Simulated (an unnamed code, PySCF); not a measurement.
Noncovalent pair: CH4O (SMILES CO) (first 6 atoms) with CH4O (SMILES CO); geometry from B3LYP-D3(BJ)/def2-TZVP, rigid monomers moved along the line of their centres of mass till O2···H12 is 3.36 Å.
(charge 0, multiplicity 1):
```tsv
atom	x (Å)	y (Å)	z (Å)
C	0.3047	-0.5928	-0.1516
O	-0.6332	0.2390	0.5350
H	0.0647	-1.6530	-0.0359
H	1.2762	-0.4058	0.3010
H	0.3547	-0.3419	-1.2145
H	-1.5125	0.0886	0.1731
C	0.6394	0.5634	5.4210
O	-0.0509	-0.4653	4.7383
H	1.5492	0.8766	4.8935
H	0.9307	0.1727	6.3964
H	0.0130	1.4496	5.5808
H	-0.3011	-0.1363	3.8600
```

Counterpoise-corrected where a basis set is named; no monomer relaxation.

Cores are frozen in the correlated methods.

Codes used: unnamed code; PySCF for the dispersion terms.

PBE/def2-TZVPPD gives -1.43 kcal/mol for the interaction energy.

Task: How do the other levels lie against it? Give each less PBE: PBE-D3(BJ)/def2-TZVPPD, r2SCAN/def2-TZVPPD, B3LYP/def2-TZVPPD, wB97M-V/def2-TZVPPD, MP2/aug-cc-pVDZ, CCSD(T)/aug-cc-pVDZ.

Result: PBE-D3(BJ)/def2-TZVPPD -0.22; r2SCAN/def2-TZVPPD 0.02; B3LYP/def2-TZVPPD 0.15; wB97M-V/def2-TZVPPD -0.15; MP2/aug-cc-pVDZ -0.14; CCSD(T)/aug-cc-pVDZ -0.13 kcal/mol. 2 of 6 lie above PBE; the widest gap is to PBE-D3(BJ)/def2-TZVPPD.
